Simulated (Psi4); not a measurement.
# A workflow on SF (Monosulfur monofluoride), part 3 of 4

Psi4 1.11. The steps go on from the part before.

### 5 The singlet cation: a geometry optimisation at PBE-D3(BJ)/6-31G (density fitting) (run 4)

The input, fs.in:

```
memory 1600 MB

molecule m {
  1 1
  F     -0.020707    -0.003491    -0.105647
  S     -0.028115    -0.075497     1.647772
  symmetry c1
}

set globals {
  basis 6-31G
}

e = optimize('pbe-d3(bj)')
```

Started as:

```
$ psi4 -n 1 fs.in fs.out
```

fs.out:

```text
Psi4 1.11 release

gradient() will perform analytic gradient computation.

   => Loading Basis Set <=

    Name: 6-31G
    Role: ORBITAL
    Keyword: BASIS

   => PBE-D3(BJ): Empirical Dispersion <=

        s6 =       1.000000
        s8 =       0.787500
        a1 =       0.428900
        a2 =       4.440700

         ---------------------------------------------------------
                                   SCF
                              RKS Reference
                        1 Threads,   1525 MiB Core
         ---------------------------------------------------------

  ==> Geometry <==

    Molecular point group: c1
    Full point group: C_inf_v

    Geometry (in Angstrom), charge = 1, multiplicity = 1:

       Center              X                  Y                   Z               Mass
    ------------   -----------------  -----------------  -----------------  -----------------
         F           -0.000000000000     0.000000000000    -1.100797835111    18.998403162730
         S            0.000000000000    -0.000000000000     0.654114678965    31.972071174400

  Running in c1 symmetry.

  Rotational constants: A = ************  B =      0.45932  C =      0.45932 [cm^-1]
  Rotational constants: A = ************  B =  13770.09898  C =  13770.09898 [MHz]
  Nuclear repulsion =   43.421833125736285

  Charge       = 1
  Multiplicity = 1
  Electrons    = 24
  Nalpha       = 12
  Nbeta        = 12

  ==> Algorithm <==

  SCF Algorithm Type is DF.
  DIIS enabled.
  MOM disabled.
  Fractional occupation disabled.
  Guess Type is SAD.
  Energy threshold   = 1.00e-08
  Density threshold  = 1.00e-08
  Integral threshold = 1.00e-12

  ==> Primary Basis <==

  Basis Set: 6-31G
    Blend: 6-31G
    Number of shells: 12
    Number of basis functions: 22
    Number of Cartesian functions: 22
    Spherical Harmonics?: false
    Max angular momentum: 1

  ==> DFT Potential <==

   => LibXC <=

    Version 7.1.2

   => Composite Functional: PBE-D3BJ2B <=

    PBE GGA Exchange-Correlation Functional

    Deriv               =              1
    GGA                 =           TRUE
    Meta                =          FALSE

    Exchange Hybrid     =          FALSE
    MP2 Hybrid          =          FALSE

   => Exchange Functionals <=

    1.0000     XC_GGA_X_PBE

   => Correlation Functionals <=

    1.0000     XC_GGA_C_PBE

   => LibXC Density Thresholds  <==

    XC_GGA_C_PBE:  1.00E-12
    XC_GGA_X_PBE:  1.00E-15

   => Molecular Quadrature <=

    Radial Scheme          =       TREUTLER
    Pruning Scheme         =           NONE
    Nuclear Scheme         =       TREUTLER

    Blocking Scheme        =         OCTREE
    BS radius alpha        =              1
    Pruning alpha          =              1
    Radial Points          =             75
    Spherical Points       =            302
    Total Points           =          42526
    Total Blocks           =            385
    Max Points             =            256
    Max Functions          =             22
    Weights Tolerance      =       1.00E-15

   => Loading Basis Set <=

    Name: (6-31G AUX)
    Role: JKFIT
    Keyword: DF_BASIS_SCF

  ==> Integral Setup <==

  DFHelper Memory: AOs need 0.001 GiB; user supplied 1.093 GiB.
  SCF_SUBTYPE=INCORE selected. In-core MEM_DF algorithm will be used.
  Using in-core AOs.

  ==> MemDFJK: Density-Fitted J/K Matrices <==

    J tasked:                   Yes
    K tasked:                    No
    wK tasked:                   No
    Memory [MiB]:              1119
    Algorithm:                 Core
    Schwarz Cutoff:           1E-12
    Mask sparsity (%):       0.4132
    Fitting Condition:        1E-10

   => Auxiliary Basis Set <=

  Basis Set: (6-31G AUX)
    Blend: CC-PVDZ-JKFIT
    Number of shells: 60
    Number of basis functions: 211
    Number of Cartesian functions: 211
    Spherical Harmonics?: false
    Max angular momentum: 3

  Cached 100.0% of DFT collocation blocks in 0.024 [GiB].

  Minimum eigenvalue in the overlap matrix is 1.0876360562E-01.
  Reciprocal condition number of the overlap matrix is 4.1251416211E-02.
    Using symmetric orthogonalization.

  ==> Pre-Iterations <==

  SCF Guess: Superposition of Atomic Densities via on-the-fly atomic UHF (no occupation information).

   -------------------------
    Irrep   Nso     Nmo
   -------------------------
     A         22      22
   -------------------------
    Total      22      22
   -------------------------

  ==> Iterations <==

                           Total Energy        Delta E     RMS |[F,P]|

   @DF-RKS iter SAD:  -497.34175220179895   -4.97342e+02   0.00000e+00
   @DF-RKS iter   1:  -497.16382459400734    1.77928e-01   9.64261e-03 DIIS/ADIIS
   @DF-RKS iter   2:  -495.92514117144901    1.23868e+00   7.29800e-02 DIIS/ADIIS
   @DF-RKS iter   3:  -497.16428575917547   -1.23914e+00   1.18581e-02 DIIS/ADIIS
   @DF-RKS iter   4:  -497.18626904585244   -2.19833e-02   5.89160e-03 DIIS/ADIIS
   @DF-RKS iter   5:  -497.19240959303181   -6.14055e-03   1.55556e-03 DIIS/ADIIS
   @DF-RKS iter   6:  -497.19289964500331   -4.90052e-04   1.12655e-03 DIIS/ADIIS
   @DF-RKS iter   7:  -497.19283477223632    6.48728e-05   1.01468e-03 DIIS/ADIIS
   @DF-RKS iter   8:  -497.19321701397041   -3.82242e-04   6.04582e-04 DIIS/ADIIS
   @DF-RKS iter   9:  -497.18868137654516    4.53564e-03   3.95460e-03 DIIS/ADIIS
[... 81 lines of further cycles ...]
   @DF-RKS iter  91:  -497.19119728230294   -2.32670e-05   2.56422e-03 DIIS/ADIIS
   @DF-RKS iter  92:  -497.19075719385421    4.40088e-04   2.81003e-03 DIIS/ADIIS
   @DF-RKS iter  93:  -497.19059449790490    1.62696e-04   2.88601e-03 DIIS/ADIIS
   @DF-RKS iter  94:  -497.18971740073465    8.77097e-04   3.27189e-03 DIIS/ADIIS
   @DF-RKS iter  95:  -497.19186252603083   -2.14513e-03   2.16473e-03 DIIS/ADIIS
   @DF-RKS iter  96:  -497.18969893065372    2.16360e-03   3.35075e-03 DIIS/ADIIS
   @DF-RKS iter  97:  -497.19098824999713   -1.28932e-03   2.66548e-03 DIIS/ADIIS
   @DF-RKS iter  98:  -497.19199386490993   -1.00561e-03   2.06073e-03 DIIS/ADIIS
   @DF-RKS iter  99:  -497.19206241242932   -6.85475e-05   2.04594e-03 DIIS/ADIIS
   @DF-RKS iter 100:  -497.19207748949901   -1.50771e-05   2.05033e-03 DIIS/ADIIS

PsiException: Could not converge SCF iterations in 100 iterations.

  Failed to converge.

psi4.driver.p4util.exceptions.SCFConvergenceError: Could not converge SCF iterations in 100 iterations.

Printing out the relevant lines from the Psithon --> Python processed input file:
      S     -0.028115    -0.075497     1.647772
      symmetry c1
    ""","m")
    core.IO.set_default_namespace("m")
    core.set_global_option("BASIS", "6-31G")
--> e = optimize('pbe-d3(bj)')

!-------------------------------------------------------!
!                                                       !
!  Could not converge SCF iterations in 100 iterations. !
!                                                       !
!-------------------------------------------------------!

    Psi4 run time: 0:00:14.29
```

It took 16 s on 1 thread of Intel Xeon Platinum 8259CL at 2.50GHz (Skylake/Cascade Lake), shared host; peak memory 0.23 GiB.

The run stopped without converging.

(Part 3 of 4 ends here.)
